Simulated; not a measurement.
**Which isomer of CH5BF− gives these data?**

These gas-phase data were calculated for one isomer of CH5BF− at r2SCAN-D4/def2-SVPD (harmonic, unscaled wavenumbers; equilibrium rotational constants with average atomic masses):

| Property | Result |
| --- | --- |
| rotational constants | 31.94, 8.221, 7.232 GHz |
| all wavenumbers above 1500 cm⁻¹ | 3030, 3019, 2947, 2217, 2195 |

Candidates:

(1) `[BH3-]CF`, a singlet
(2) `C[BH2-]F`, a singlet

**Question.** Which candidate do the data belong to?

**Answer.** Candidate (2). 3 modes lie between 2750 and 3290 cm⁻¹, one for each C–H bond, while (1) has 2.

The same quantities for all candidates:

|  | rotational constants (GHz) | wavenumbers above 1500 cm⁻¹ | E above the lowest, r2SCAN-D4/def2-SVPD (kcal/mol) |
| --- | --- | --- | --- |
| (1) | 34.16, 8.215, 7.335 | 2992, 2947, 2299, 2290, 2254 | 39.5 |
| (2) | 31.94, 8.221, 7.232 | 3030, 3019, 2947, 2217, 2195 | 0.0 |

Harmonic stretches to hydrogen usually lie a few per cent above observed fundamentals. Programs: an electronic-structure code.

Cost: 4 timed runs behind this (inputs of 8 atoms) took 8.4 to 54 s of wall time each, on 2 threads of Arm Neoverse V2. Launch command: `dft run input.yaml --threads 2 --pin off --max-ram 4350MiB --events-out events.jsonl --progress --plain --runs-dir runs`. The hosts were shared, and the program was a development build.
